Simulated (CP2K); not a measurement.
# CH6NSi (SMILES [CH2]N[SiH3]), step by step

Aim: a geometry optimisation (GFN2-xTB), then a short trajectory (GFN2-xTB) of CH6NSi. 

The results are computed with CP2K 2026.2.

5 further runs of the same task are left out: 5 set aside as unsound or not needed.

## Step 1: Starting point

CH6NSi: 9 atoms, total charge 0, spin state doublet. As SMILES, `[CH2]N[SiH3]`. The coordinates come from a GFN2-xTB relaxation. This is one conformer, not always the lowest. The run starts from this shape.

Bond lengths: C1–N2 1.368 Å, N2–Si3 1.731 Å, C1–H4 1.070 Å, C1–H5 1.071 Å, N2–H6 1.008 Å, Si3–H7 1.470 Å, Si3–H8 1.467 Å, Si3–H9 1.460 Å. Some angles: C1–N2–Si3 126.9°, C1–N2–H6 113.3°, Si3–N2–H6 119.3°, N2–C1–H4 118.1°, N2–C1–H5 119.8°, N2–Si3–H7 112.1°, N2–Si3–H8 108.6°, N2–Si3–H9 102.8°, H4–C1–H5 120.7°, H7–Si3–H8 108.0°.

## Step 2: A structure relaxation at GFN2-xTB (run 1)

File molecule.inp:

```
&GLOBAL
 PROJECT_NAME molecule
 RUN_TYPE GEO_OPT
 PRINT_LEVEL LOW
&END

&MOTION
 &GEO_OPT
  OPTIMIZER BFGS
  MAX_ITER 100
  MAX_FORCE 4.5E-04
  RMS_FORCE 3.0E-04
 &END
 &PRINT
  &TRAJECTORY
   &EACH
    GEO_OPT 1
   &END
  &END
  &FORCES ON
   &EACH
    GEO_OPT 1
   &END
  &END
  &RESTART OFF
  &END
  &RESTART_HISTORY OFF
  &END
 &END
&END

&FORCE_EVAL
 METHOD Quickstep
 &DFT
  MULTIPLICITY 2
  LSD T
  ! Quickstep
  &QS
   METHOD XTB
   EPS_DEFAULT 1.0E-10
   &XTB
    GFN_TYPE TBLITE
    &TBLITE
     METHOD GFN2
    &END
    CHECK_ATOMIC_CHARGES F
   &END
  &END
  &POISSON
   PERIODIC NONE
   POISSON_SOLVER ANALYTIC
  &END
  &SCF
   SCF_GUESS ATOMIC
   EPS_SCF 1.0E-06
   MAX_SCF 150
   ADDED_MOS 8
   &DIAGONALIZATION
    ALGORITHM STANDARD
   &END
   &MIXING
    METHOD DIRECT_P_MIXING
    ALPHA 0.4
   &END
   &SMEAR ON
    METHOD FERMI_DIRAC
    ELECTRONIC_TEMPERATURE [K] 300
   &END
  &END
  &PRINT
   &MOMENTS
    PERIODIC F
    REFERENCE COM
    MAX_MOMENT 1
   &END
   &MULLIKEN OFF
   &END
   &HIRSHFELD OFF
   &END
  &END
 &END
 ! structure
 &SUBSYS
  ! vacuum box
  &CELL
   ABC 10.9 11.7 12
   PERIODIC NONE
  &END
  &COORD
   UNIT bohr
   C     -1.0813769     1.5478558    -2.1940476
   N     -0.3948772     1.0963813     0.2567949
   Si     1.0088303    -1.6116718     1.4367966
   H     -1.0167104     0.0064440    -3.5007176
   H     -2.0365578     3.2676388    -2.6692759
   H     -0.5586786     2.6264359     1.3799725
   H      3.4769260    -2.1064210     0.2614436
   H     -0.6439998    -3.7728571     0.9006246
   H      1.2464822    -1.0538058     4.1284469
  &END
  &TOPOLOGY
   &CENTER_COORDINATES
   &END
  &END
 &END
&END
```

Started as:

```bash
$ OMP_NUM_THREADS=1 cp2k.psmp molecule.inp > molecule.out
```

Standard output:

```text
CP2K| version string:                                       CP2K version 2026.2
 CP2K| Input file name                                              molecule.inp

 GLOBAL| Basis set file name                                           BASIS_SET
 GLOBAL| Potential file name                                           POTENTIAL
 GLOBAL| Coordinate file name                                      __STD_INPUT__
 GLOBAL| Method name                                                        CP2K
 GLOBAL| Project name                                                   molecule
 GLOBAL| Run type                                                        GEO_OPT
 GLOBAL| FFT library                                                       FFTW3
 GLOBAL| Diagonalization library                                       ScaLAPACK
 GLOBAL| Global print level                                                  LOW
 GLOBAL| Total number of message passing processes                             1
 GLOBAL| Number of threads for this process                                    1
 GLOBAL| CPU model name                                                  UNKNOWN

 GENERATE|  Preliminary Number of Bonds generated:                             0
 GENERATE|  Achieved consistency in connectivity generation.

                  #####   #####        #     #   #     #       #
                 #     # #     #      #    ##### #     #   # #####  ####
                 #     # #           #       #   ###   #       #   #    #
                 #     #  #####     #        #   #  #  #   #   #   ######
                 #   # #       #   #         #   #   # #   #   #   #
                 #    #  #     #  #          #   #  #  # # #   #    #   #
                  #### #  #####  #           #   ###   ##  #   #     ###

                                   GFN2-xTB
                                 Version 0.0

 TOTAL NUMBERS AND MAXIMUM NUMBERS

  Total number of            - Atomic kinds:                                   4
                             - Atoms:                                          9
                             - Shell sets:                                    13
                             - Shells:                                        13
                             - Primitive Cartesian functions:                 45
                             - Cartesian basis functions:                     24
                             - Spherical basis functions:                     23

  Maximum angular momentum of the orbital basis functions:                     2

 SCF PARAMETERS         Density guess:                                    ATOMIC
                        --------------------------------------------------------
                        max_scf:                                             150
                        max_scf_history:                                       0
                        max_diis:                                              4
                        --------------------------------------------------------
                        eps_scf:                                        1.00E-06
                        eps_scf_history:                                0.00E+00
                        eps_diis:                                       1.00E-01
                        eps_eigval:                                     1.00E-05
                        --------------------------------------------------------
                        level_shift [a.u.]:                             0.000000
                        added MOs                                        13    8
                        --------------------------------------------------------
                        Mixing method:                           DIRECT_P_MIXING
                        --------------------------------------------------------
                        Smear method:                                FERMI_DIRAC
                        Electronic temperature [K]:                        300.0
                        Electronic temperature [a.u.]:                  9.50E-04
                        Accuracy threshold:                             1.00E-10
                        --------------------------------------------------------
                        No outer SCF

 BFGS| Use rational function optimization for step estimation:                NO
 BFGS| Use model Hessian for initial guess:                                  YES
 BFGS| Restart Hessian:                                                       NO
 BFGS| Trust radius:                                                       0.472

 *******************************************************************************
 ***                     STARTING GEOMETRY OPTIMIZATION                      ***
 ***                                   BFGS                                  ***
 *******************************************************************************

 Extrapolation method: initial_guess

 Spin 1

 Number of electrons:                                                         10
 Number of occupied orbitals:                                                 10
 Number of molecular orbitals:                                                23

 Spin 2

 Number of electrons:                                                          9
 Number of occupied orbitals:                                                  9
 Number of molecular orbitals:                                                17

 Number of orbital functions:                                                 23
 Number of independent orbital functions:                                     23

 SCF WAVEFUNCTION OPTIMIZATION

  Step     Update method      Time    Convergence         Total energy    Change
[... 24 lines left out ...]
  Electrostatic energy:                                         0.02846968516546
[... 4 lines left out ...]
  Fermi energy:                                                -0.26453592165822
[... 5 lines left out ...]
 TB_DIPOLE| Ref. Point [Bohr]       9.74982190      11.10205822      11.32544407
[... 9 lines left out ...]
 OPT| Total energy [hartree]                                       -9.8032625557
[... 42 lines left out ...]
  Repulsive potential energy:                                   0.12055822147297
[... 4 lines left out ...]
  Electronic entropic energy:                                  -0.00000000746957
[... 5 lines left out ...]
 TB_DIPOLE| Dipole type                                             non-periodic
[... 3 lines left out ...]
 TB_DIPOLE| Derivative [a.u.]       0.00000000       0.00000000       0.00000000
[... 20 lines left out ...]
 OPT| Convergence limit for RMS step size                           0.0015000000
[... 7 lines left out ...]
 OPT| Convergence limit for RMS gradient                            0.0003000000
[... 41 lines left out ...]
  Core Hamiltonian energy:                                     -9.93867719593321
[... 3 lines left out ...]
  Non-self consistent dispersion energy:                        0.00000142697658
[... 5 lines left out ...]
  Total energy (extrapolated to T->0):                         -9.80331111154327
[... 4 lines left out ...]
 TB_DIPOLE| Moment [Debye]          0.27725017      -0.04123091       0.79185618
[... 18 lines left out ...]
 OPT| Maximum step size is converged                                          NO
[... 7 lines left out ...]
 OPT| Maximum gradient is converged                                          YES
[... 40 lines left out ...]
  *** SCF run converged in     7 steps ***
[... 4 lines left out ...]
  Self-consistent dispersion energy:                           -0.00426557054702
[... 5 lines left out ...]
  Total energy:                                                -9.80331278898847
[... 4 lines left out ...]
 TB_DIPOLE| Moment [a.u.]           0.10849880      -0.01513188       0.31032239
[... 18 lines left out ...]
 OPT| Convergence limit for maximum step size                       0.0030000000
[... 7 lines left out ...]
 OPT| Convergence limit for maximum gradient                        0.0004500000
[... 31 lines left out ...]
  Step     Update method      Time    Convergence         Total energy    Change
[... 14 lines left out ...]
  Electrostatic energy:                                         0.02868617375744
[... 4 lines left out ...]
  Fermi energy:                                                -0.26538878306802
[... 5 lines left out ...]
 TB_DIPOLE| Ref. Point [Bohr]       9.74699275      11.10189762      11.32518277
[... 9 lines left out ...]
 OPT| Total energy [hartree]                                       -9.8033155177
[... 14 lines left out ...]
 OPT| RMS step size is converged                                              NO
[... 7 lines left out ...]
 OPT| RMS gradient is converged                                              YES
[... 39 lines left out ...]
  Repulsive potential energy:                                   0.12052116431926
[... 4 lines left out ...]
  Electronic entropic energy:                                  -0.00000000680858
[... 5 lines left out ...]
 TB_DIPOLE| Dipole type                                             non-periodic
[... 3 lines left out ...]
 TB_DIPOLE| Derivative [a.u.]       0.00000000       0.00000000       0.00000000
[... 20 lines left out ...]
 OPT| Convergence limit for RMS step size                           0.0015000000
[... 7 lines left out ...]
 OPT| Convergence limit for RMS gradient                            0.0003000000
[... 38 lines left out ...]
  Core Hamiltonian energy:                                     -9.93888725126958
[... 3 lines left out ...]
  Non-self consistent dispersion energy:                        0.00000142464866
[... 5 lines left out ...]
  Total energy (extrapolated to T->0):                         -9.80331658762064
[... 1 line left out ...]
 TB_DIPOLE| Dipole type                                             non-periodic
 TB_DIPOLE| Ref. Point [Bohr]       9.74590802      11.10148409      11.32596964
 TB_DIPOLE| Moment [a.u.]           0.10824190      -0.01307858       0.30919033
 TB_DIPOLE| Moment [Debye]          0.27512343      -0.03324244       0.78588335
 TB_DIPOLE| Derivative [a.u.]       0.00000000       0.00000000       0.00000000

 ENERGY| Total FORCE_EVAL ( QS ) energy [hartree]             -9.803316591037651

 OPT| **************************************************************************
 OPT| Step number                                                              6
 OPT| Optimization method                                                   BFGS
 OPT| Total energy [hartree]                                       -9.8033165910
 OPT| Effective energy change [hartree]                            -0.0000003997
 OPT| Predicted energy change [hartree]                            -0.0000002814
 OPT| Scaling factor                                                0.0000000000
 OPT| Step size                                                     0.0024363403
 OPT| Trust radius                                                  0.4724315332
 OPT| Decrease in energy                                                     YES
 OPT| Used time [s]                                                        0.022
 OPT|
 OPT| Maximum step size                                             0.0024363403
 OPT| Convergence limit for maximum step size                       0.0030000000
 OPT| Maximum step size is converged                                         YES
 OPT|
 OPT| RMS step size                                                 0.0009114587
 OPT| Convergence limit for RMS step size                           0.0015000000
 OPT| RMS step size is converged                                             YES
 OPT|
 OPT| Maximum gradient                                              0.0001117196
 OPT| Convergence limit for maximum gradient                        0.0004500000
 OPT| Maximum gradient is converged                                          YES
 OPT|
 OPT| RMS gradient                                                  0.0000365165
 OPT| Convergence limit for RMS gradient                            0.0003000000
 OPT| RMS gradient is converged                                              YES
 OPT| **************************************************************************
 OPT| Estimated peak process memory after this step [MiB]                    140

 *******************************************************************************
 ***                    GEOMETRY OPTIMIZATION COMPLETED                      ***
 *******************************************************************************

 write_final_structure: Optimization converged, writing XYZ file gladly:
  molecule-FINAL-1_6.xyz

 write_final_structure: Optimization converged, writing CIF file gladly:
  molecule-FINAL-1_6.cif

 write_final_structure: Done!

                    Reevaluating energy at the minimum

 Extrapolation method: ASPC

 Spin 1

 Number of electrons:                                                         10
 Number of occupied orbitals:                                                 10
 Number of molecular orbitals:                                                23

 Spin 2

 Number of electrons:                                                          9
 Number of occupied orbitals:                                                 10
 Number of molecular orbitals:                                                17

 Number of orbital functions:                                                 23
 Number of independent orbital functions:                                     23

 SCF WAVEFUNCTION OPTIMIZATION

  Step     Update method      Time    Convergence         Total energy    Change
  ------------------------------------------------------------------------------
     1 TBLite/Diag 0.40E+00    0.0     0.00029303        -9.8033165910 -9.80E+00
     2 TBLite/Diag 0.40E+00    0.0     0.00000141        -9.8033165910 -7.23E-12
     3 TBLite/Diag 0.40E+00    0.0     0.00000044        -9.8033165910 -1.60E-12

  *** SCF run converged in     3 steps ***

  Core Hamiltonian energy:                                     -9.93888751503941
  Repulsive potential energy:                                   0.12051724072013
  Electrostatic energy:                                         0.02869322364835
  Self-consistent dispersion energy:                           -0.00426563073025
  Non-self consistent dispersion energy:                        0.00000142464866
  Correction for halogen bonding:                               0.00000000000000
  Electronic entropic energy:                                  -0.00000000683414
  Fermi energy:                                                -0.26511820086599

  Total energy:                                                -9.80331659103909
  Total energy (extrapolated to T->0):                         -9.80331658762202

 TB_DIPOLE| Dipole type                                             non-periodic
 TB_DIPOLE| Ref. Point [Bohr]       9.74590802      11.10148409      11.32596964
 TB_DIPOLE| Moment [a.u.]           0.10824406      -0.01308368       0.30919436
 TB_DIPOLE| Moment [Debye]          0.27512894      -0.03325540       0.78589361
 TB_DIPOLE| Derivative [a.u.]       0.00000000       0.00000000       0.00000000

 ENERGY| Total FORCE_EVAL ( QS ) energy [hartree]             -9.803316591039088

 MEMORY| Estimated peak process memory [MiB]                                 141

 -------------------------------------------------------------------------------
 -                                                                             -
 -                                T I M I N G                                  -
 -                                                                             -
 -------------------------------------------------------------------------------
 SUBROUTINE                       CALLS  ASD         SELF TIME        TOTAL TIME
                                MAXIMUM       AVERAGE  MAXIMUM  AVERAGE  MAXIMUM
 CP2K                                 1  1.0    0.002    0.002    0.213    0.213
 cp_geo_opt                           1  2.0    0.000    0.000    0.208    0.208
 geoopt_bfgs                          1  3.0    0.001    0.001    0.208    0.208
 cp_eval_at                           8  4.0    0.001    0.001    0.204    0.204
 qs_forces                            7  5.0    0.000    0.000    0.190    0.190
 qs_energies                          8  5.9    0.000    0.000    0.190    0.190
 scf_env_do_scf                       8  6.9    0.000    0.000    0.147    0.147
 scf_env_do_scf_inner_loop           67  8.0    0.015    0.015    0.146    0.146
 qs_scf_new_mos                      67  9.0    0.000    0.000    0.100    0.100
 cp_dbcsr_plus_fm_fm_t              164 10.8    0.001    0.001    0.068    0.068
 calculate_dm_sparse                150  9.9    0.000    0.000    0.063    0.063
 dbcsr_multiply_generic             214 11.9    0.004    0.004    0.061    0.061
 make_m2s                           428 12.9    0.002    0.002    0.031    0.031
 init_scf_run                         8  6.9    0.000    0.000    0.028    0.028
 scf_env_initial_rho_setup            8  7.9    0.000    0.000    0.027    0.027
 -------------------------------------------------------------------------------

 -------------------------------------------------------------------------------
```

Run time: 0.38 s. Hardware: 1 thread of Arm Neoverse V2, shared host.

The path in brief:

| step | energy from the first frame kept (eV) | largest force (eV/Å) |
| --- | --- | --- |
| 1 | 0.0000 | 0.1383 |
| 2 | -0.0003 | 0.0150 |
| 3 | -0.0004 | 0.0241 |
| 4 | -0.0004 | 0.0254 |
| 5 | -0.0004 | 0.0090 |
| 6 | -0.0005 | 0.0059 |
| 7 | -0.0005 | 0.0059 |

After the run. Bond lengths: C1–N2 1.375 Å, N2–Si3 1.728 Å, C1–H4 1.069 Å, C1–H5 1.071 Å, N2–H6 1.008 Å, Si3–H7 1.470 Å, Si3–H8 1.467 Å, Si3–H9 1.460 Å. Some angles: C1–N2–Si3 126.7°, C1–N2–H6 113.3°, Si3–N2–H6 119.7°, N2–C1–H4 118.2°, N2–C1–H5 119.9°, N2–Si3–H7 111.9°, N2–Si3–H8 108.9°, N2–Si3–H9 103.1°, H4–C1–H5 121.2°, H7–Si3–H8 108.4°.

[end of part 1 of 2]
